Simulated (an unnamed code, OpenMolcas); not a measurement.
# The same job for the unnamed code

OpenMolcas 26.06 runs this on C2HF3 (SMILES FC=C(F)F):

run.input:
```
* C2HF3 Hartree-Fock
>>> EXPORT MOLCAS_PRINT=2
&gateway
baslib = $CurrDir
coord
6
bohr
F     -1.67429735    -1.46567158     2.47913170
C     -0.66764024     0.34317426     1.04615238
C      0.64760914    -0.22922378    -0.99512978
F      1.09188375    -2.52108362    -1.80525537
F      1.67335248     1.48721446    -2.46250211
H     -0.99135032     2.26464779     1.65048680
basis = STO-3G
group = NoSym
&seward
&scf
thresholds = 1e-10 1e-07 1e-07 1e-05
prorbitals = 1 1
&alaska
```

```bash
$ export MOLCAS_MEM=1860
$ pymolcas run.input > run.log
```

(Basis files named in the input come from the Basis Set Exchange and aren't shown.)

The shape is that of a PBE0-D4/def2-TZVP optimisation.

The shape isn't stationary at this level (largest force 2.9 eV/Å).

It gives a total energy of -369.443253 Eh.

Translate the job to the unnamed code as an input file of the program's own.

This input was run:

input.yaml:
```yaml
crystal:
  periodic: [false, false, false]
  atoms:
    - {symbol: F, position_ang: [-0.886000, -0.775600, 1.311900]}
    - {symbol: C, position_ang: [-0.353300, 0.181600, 0.553600]}
    - {symbol: C, position_ang: [0.342700, -0.121300, -0.526600]}
    - {symbol: F, position_ang: [0.577800, -1.334100, -0.955300]}
    - {symbol: F, position_ang: [0.885500, 0.787000, -1.303100]}
    - {symbol: H, position_ang: [-0.524600, 1.198400, 0.873400]}
basis:
  gaussian: {orbitals: STO-3G}
output: {forces: true, orbitals: {seedname: orbitals}}
hamiltonian: {xc: hf}
magnetization: {spin_polarized: false, initial_magnetization: 0}
accuracy: high
```

```bash
$ dft run input.yaml --threads 1 --pin off --max-ram 2610MiB --events-out events.jsonl --progress --plain --runs-dir runs
```

Its energy is -369.443253 Eh, the same as the first but for the last digit, at most.

Wall time of the runs with 6 atoms in the input: unnamed code, 0.77 s on one thread of Arm Neoverse N1. The hosts were shared with other jobs. The unnamed code was a development build.
